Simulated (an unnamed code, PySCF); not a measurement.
Atom: beryllium atom, Be (charge 0, singlet).

Quantity: triplet-singlet gap (E(triplet) - E(singlet); each state is the SCF solution reached for its spin; for the singlet the Hartree-Fock reference is unstable and T1 is 0.021), in kcal/mol. Correlated levels leave the core frozen unless marked. Open shells are spin-unrestricted. Spin-orbit coupling is left out. Non-relativistic. CBS(X,Y): correlation extrapolated as X^-3; Hartree-Fock from the larger set.

```json
[
 {"level": "HF/def2-TZVPPD", "program": "unnamed code", "triplet-singlet gap (kcal/mol)": "37.7", "minus last row": "-25.0"},
 {"level": "SVWN5/def2-TZVPD", "program": "unnamed code", "triplet-singlet gap (kcal/mol)": "55.8", "minus last row": "-6.9"},
 {"level": "PBE/def2-TZVPD", "program": "unnamed code", "triplet-singlet gap (kcal/mol)": "53.4", "minus last row": "-9.3"},
 {"level": "r2SCAN/def2-TZVPD", "program": "unnamed code", "triplet-singlet gap (kcal/mol)": "49.5", "minus last row": "-13.2"},
 {"level": "PBE0/def2-TZVPD", "program": "unnamed code", "triplet-singlet gap (kcal/mol)": "52.9", "minus last row": "-9.8"},
 {"level": "M06-2X/def2-TZVPD", "program": "PySCF", "triplet-singlet gap (kcal/mol)": "63.7", "minus last row": "1.0"},
 {"level": "CAM-B3LYP/def2-TZVPD", "program": "unnamed code", "triplet-singlet gap (kcal/mol)": "57.5", "minus last row": "-5.2"},
 {"level": "wB97M-V/def2-TZVPD", "program": "unnamed code", "triplet-singlet gap (kcal/mol)": "65.1", "minus last row": "2.4"},
 {"level": "B2PLYP/def2-TZVPD", "program": "unnamed code", "triplet-singlet gap (kcal/mol)": "57.8", "minus last row": "-4.9"},
 {"level": "MP2/def2-SVPD", "program": "unnamed code", "triplet-singlet gap (kcal/mol)": "49.0", "minus last row": "-13.7"},
 {"level": "RI-MP2/def2-TZVPPD", "program": "unnamed code", "triplet-singlet gap (kcal/mol)": "52.8", "minus last row": "-9.9"},
 {"level": "SCS-MP2/def2-SVPD", "program": "unnamed code", "triplet-singlet gap (kcal/mol)": "52.1", "minus last row": "-10.6"},
 {"level": "CCSD(T)/def2-SVPD", "program": "unnamed code", "triplet-singlet gap (kcal/mol)": "62.6", "minus last row": "-0.1"},
 {"level": "CCSD(T)/def2-TZVPPD", "program": "unnamed code", "triplet-singlet gap (kcal/mol)": "63.4", "minus last row": "0.7"},
 {"level": "CCSD(T)/CBS(def2-TZVPPD,def2-QZVPPD)", "program": "unnamed code", "triplet-singlet gap (kcal/mol)": "62.7", "minus last row": "0.0"}
]
```

The unnamed code is a quantum-chemistry and plane-wave program.
